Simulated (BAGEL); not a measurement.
# C3H5S− (SMILES C/C=C\[S-]): B3LYP/cc-pVDZ (density fitting with qzvpp-jkfit)

What is the energy change on altering one bond length of C3H5S− at B3LYP/cc-pVDZ (density fitting with qzvpp-jkfit)? 

The calculation is run with BAGEL 1.2.2.

2 further runs of the same task are left out: 2 set aside as unsound or not needed. Runs told in other sessions of the task aren't counted.

## (1) The molecule

C3H5S− has 9 atoms, charge -1, and is taken as a singlet. As SMILES, `C/C=C\[S-]`. The coordinates come from a GFN2-xTB relaxation.

Bond lengths: C1–C2 1.500 Å, C2–C3 1.343 Å, C3–S4 1.706 Å, C1–H5 1.093 Å, C1–H6 1.094 Å, C1–H7 1.092 Å, C2–H8 1.087 Å, C3–H9 1.094 Å. Some angles: C1–C2–C3 122.8°, C2–C3–S4 126.7°, C1–C2–H8 117.3°, C3–C2–H8 119.9°, C2–C1–H5 110.6°, C2–C1–H6 110.7°, C2–C1–H7 111.4°, C2–C3–H9 118.2°, S4–C3–H9 115.1°, H5–C1–H6 106.5°.

## (2) A single-point energy at B3LYP/cc-pVDZ (density fitting with qzvpp-jkfit)

File dft.json:

```json
{ "bagel": [

{
  "title": "molecule",
  "basis": "cc-pvdz.json",
  "df_basis": "qzvpp-jkfit",
  "angstrom": true,
  "geometry": [
    { "atom": "C", "xyz": [      -0.024810,       0.977890,      -0.594420 ] },
    { "atom": "C", "xyz": [       0.582860,      -0.195150,       0.116670 ] },
    { "atom": "C", "xyz": [      -0.153720,      -1.153650,       0.701210 ] },
    { "atom": "S", "xyz": [      -1.856250,      -1.238310,       0.756600 ] },
    { "atom": "H", "xyz": [      -0.673770,       0.640950,      -1.407330 ] },
    { "atom": "H", "xyz": [      -0.653960,       1.558410,       0.086230 ] },
    { "atom": "H", "xyz": [       0.742920,       1.635550,      -1.008010 ] },
    { "atom": "H", "xyz": [       1.668020,      -0.250310,       0.148670 ] },
    { "atom": "H", "xyz": [       0.368710,      -1.975370,       1.200380 ] }
  ]
},

{
  "title": "ks",
  "xc_func": "b3lyp",
  "charge": -1
},

{
  "title": "print",
  "file": "orbitals.molden",
  "orbitals": true
}

]}
```

The basis set cc-pVDZ is read from a file made from the Basis Set Exchange's data (not shown).

Command:

```
$ BAGEL_NUM_THREADS=1 BAGEL dft.json > dft.out
```

What it wrote:

```text
* using 1 threads per process

  ===============================================================
  ===============================================================

  *** Geometry ***

  { "atom" : "C", "xyz" : [     -0.046884,      1.847944,     -1.123291 ] },
  { "atom" : "C", "xyz" : [      1.101446,     -0.368780,      0.220474 ] },
  { "atom" : "C", "xyz" : [     -0.290489,     -2.180083,      1.325095 ] },
  { "atom" : "S", "xyz" : [     -3.507804,     -2.340067,      1.429767 ] },
  { "atom" : "H", "xyz" : [     -1.273241,      1.211220,     -2.659468 ] },
  { "atom" : "H", "xyz" : [     -1.235805,      2.944968,      0.162951 ] },
  { "atom" : "H", "xyz" : [      1.403915,      3.090742,     -1.904863 ] },
  { "atom" : "H", "xyz" : [      3.152101,     -0.473017,      0.280946 ] },
  { "atom" : "H", "xyz" : [      0.696761,     -3.732908,      2.268389 ] },

  Number of auxiliary basis functions:      443

  Since a DF basis is specified, we compute 2- and 3-index integrals:
    o Being stored without compression. Storage requirement is 0.026 GB

  Number of basis functions:       85
  Number of electrons      :       39

    * METHOD: MOLECULE                             0.18

  *** Kohn-Sham DFT ***

    * Removing 16832 points whose weight is below 1.00e-10
    * Grid points: 117322

  === Nuclear Repulsion ===
   141.7933846899

       - DIIS with orbital gradients will be used.

  === KS iteration (b3lyp / cc-pvdz.json) ===
      0       -484.29003573          0.09932063           0.34
      1       -456.72714940          0.16896454           0.33
      2       -471.80303960          0.12947584           0.34
      3       -487.70722356          0.15229714           0.34
      4       -511.90188807          0.07204364           0.34
      5       -515.29779760          0.02200853           0.32
      6       -515.33181885          0.01893375           0.33
      7       -515.51932834          0.00698593           0.33
      8       -515.54470976          0.00267075           0.33
      9       -515.54858263          0.00038367           0.32
     10       -515.54867637          0.00015053           0.32
     11       -515.54868793          0.00003245           0.32
     12       -515.54868866          0.00001160           0.32
     13       -515.54868878          0.00000461           0.32
     14       -515.54868880          0.00000131           0.33
     15       -515.54868880          0.00000040           0.33
     16       -515.54868880          0.00000042           0.33
     17       -515.54868880          0.00000008           0.33
     18       -515.54868880          0.00000001           0.33
     19       -515.54868880          0.00000001           0.32
    * SCF iteration converged.

    * Permanent dipole moment:
           (   -1.023751,    -0.637194,     0.389052) a.u.

    * METHOD: KS                                   7.17

    * METHOD: PRINT                                0.01

  ===============================================================
```

Wall time 7.8 s (1 thread of Arm Neoverse V2, shared host); peak memory 0.46 GiB.

## (3) The distorted shape

File job.json:

```json
{ "bagel": [

{
  "title": "molecule",
  "basis": "cc-pvdz.json",
  "df_basis": "qzvpp-jkfit",
  "angstrom": true,
  "geometry": [
    { "atom": "C", "xyz": [      -0.892980,       1.022020,      -0.620021 ] },
    { "atom": "C", "xyz": [      -0.285310,      -0.151020,       0.091069 ] },
    { "atom": "C", "xyz": [      -1.021890,      -1.109520,       0.675609 ] },
    { "atom": "S", "xyz": [      -2.724420,      -1.194180,       0.730999 ] },
    { "atom": "H", "xyz": [      -1.541940,       0.685080,      -1.432931 ] },
    { "atom": "H", "xyz": [      -1.522130,       1.602540,       0.060629 ] },
    { "atom": "H", "xyz": [      -0.125250,       1.679680,      -1.033611 ] },
    { "atom": "H", "xyz": [       1.668020,      -0.250310,       0.148670 ] },
    { "atom": "H", "xyz": [      -0.499460,      -1.931240,       1.174779 ] }
  ]
},

{
  "title": "ks",
  "xc_func": "b3lyp",
  "charge": -1
},

{
  "title": "print",
  "file": "orbitals.molden",
  "orbitals": true
}

]}
```

The basis set cc-pVDZ is read from a file made from the Basis Set Exchange's data (not shown).

Command:

```
$ BAGEL_NUM_THREADS=1 BAGEL job.json > job.out
```

What it wrote:

```text
* using 1 threads per process

  ===============================================================
  ===============================================================

  *** Geometry ***

  { "atom" : "C", "xyz" : [     -1.687488,      1.931338,     -1.171670 ] },
  { "atom" : "C", "xyz" : [     -0.539158,     -0.285386,      0.172095 ] },
  { "atom" : "C", "xyz" : [     -1.931092,     -2.096689,      1.276716 ] },
  { "atom" : "S", "xyz" : [     -5.148408,     -2.256673,      1.381388 ] },
  { "atom" : "H", "xyz" : [     -2.913844,      1.294614,     -2.707847 ] },
  { "atom" : "H", "xyz" : [     -2.876409,      3.028362,      0.114572 ] },
  { "atom" : "H", "xyz" : [     -0.236688,      3.174135,     -1.953242 ] },
  { "atom" : "H", "xyz" : [      3.152101,     -0.473017,      0.280946 ] },
  { "atom" : "H", "xyz" : [     -0.943843,     -3.649515,      2.220011 ] },

  Number of auxiliary basis functions:      443

  Since a DF basis is specified, we compute 2- and 3-index integrals:
    o Being stored without compression. Storage requirement is 0.026 GB

  Number of basis functions:       85
  Number of electrons      :       39

    * METHOD: MOLECULE                             0.17

  *** Kohn-Sham DFT ***

    * Removing 15967 points whose weight is below 1.00e-10
    * Grid points: 118187

  === Nuclear Repulsion ===
   139.1726587033

       - DIIS with orbital gradients will be used.

  === KS iteration (b3lyp / cc-pvdz.json) ===
      0       -484.54618649          0.09622838           0.33
      1       -459.07683961          0.16970710           0.30
      2       -471.92397870          0.11754138           0.32
      3       -482.68820172          0.13218955           0.31
      4       -513.37512583          0.05547346           0.32
      5       -511.60204227          0.06469380           0.33
      6       -515.16365815          0.02179903           0.31
      7       -513.57527707          0.04106656           0.32
      8       -515.31883805          0.01369891           0.31
      9       -515.43182984          0.00228573           0.31
     10       -515.43705155          0.00090549           0.31
     11       -515.43766057          0.00041224           0.31
     12       -515.43777902          0.00017768           0.29
     13       -515.43779884          0.00007246           0.32
     14       -515.43780222          0.00001972           0.29
     15       -515.43780226          0.00002087           0.33
     16       -515.43780250          0.00000242           0.31
     17       -515.43780250          0.00000084           0.30
     18       -515.43780250          0.00000069           0.32
     19       -515.43780250          0.00000029           0.30
     20       -515.43780250          0.00000057           0.33
     21       -515.43780250          0.00000003           0.32
     22       -515.43780250          0.00000001           0.31
    * SCF iteration converged.

    * Permanent dipole moment:
           (    0.069186,    -0.623868,     0.379335) a.u.

    * METHOD: KS                                   7.80

    * METHOD: PRINT                                0.01

  ===============================================================
```

Wall time 8.4 s (1 thread of Arm Neoverse V2, shared host); peak memory 0.46 GiB.

## (4) Results

At B3LYP/cc-pVDZ (density fitting with qzvpp-jkfit):

| quantity | value |
| --- | --- |
| first shape: total energy | -515.54869 Eh |
| first shape: HOMO energy | 0.82 eV |
| first shape: LUMO energy | 6.18 eV |
| first shape: HOMO–LUMO gap (to an unbound level, set by the basis) | 5.35 eV |
| distorted shape: total energy | -515.43780 Eh |
| distorted shape: HOMO energy | 0.28 eV |
| distorted shape: LUMO energy | 3.02 eV |
| distorted shape: HOMO–LUMO gap (to an unbound level, set by the basis) | 2.74 eV |
| energy change with the C2–H8 bond stretched from 1.087 to 1.957 Å | 3.017 eV |

What this shows: With the C2–H8 bond stretched from 1.087 to 1.957 Å the energy rises by 3.02 eV (70 kcal/mol). The first shape isn't relaxed at this level, so the change isn't measured from a minimum. The HOMO (first shape) lies at positive energy, 0.82 eV, from the functional's self-interaction, a short basis or an electron that isn't bound; only total energies against the neutral tell. The HOMO (distorted shape) lies at positive energy, 0.28 eV, from the functional's self-interaction, a short basis or an electron that isn't bound; only total energies against the neutral tell.
